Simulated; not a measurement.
Program: an electronic-structure code.

Input file:

```yaml
crystal:
  periodic: [false, false, false]
  atoms:
    - { symbol: B, position_ang: [-0.218576, -0.456707, 0.071269] }
    - { symbol: H, position_ang: [0.0976, -1.476005, 0.901091] }
    - { symbol: "N", position_ang: [0.68148, 0.71725, 0.00817] }
    - { symbol: H, position_ang: [1.596862, 0.828934, 0.586893] }
    - { symbol: H, position_ang: [0.607879, 1.581989, -0.520866] }
    - { symbol: H, position_ang: [-1.435951, -0.833211, -0.532866] }
basis:
  gaussian: { orbitals: cc-pVDZ }
hamiltonian:
  xc: lda
md:
  timestep: -0.5
  n_steps: 25
  ensemble: nvt_nose_hoover
  temperature: 3000.0
  initial_velocities: maxwell_boltzmann
  seed: 425192
```

Command:

```bash
$ dft run input.yaml --threads 1 --pin off --max-ram 2048MiB --backend cpu --events-out ev --progress --plain --runs-dir out
```

Task: What does the program answer?

Result: The program refused the input.

```
Error: invalid value for `md.timestep`: must be finite and > 0; got -0.5 fs
```

Cost: the LDA/cc-pVDZ dynamics run behind this (6 atoms in its input) lasted 0.03 s of wall time on one thread of Intel Xeon Platinum 8375C (Ice Lake). The host was shared, so the time is rough. The program was a development build.
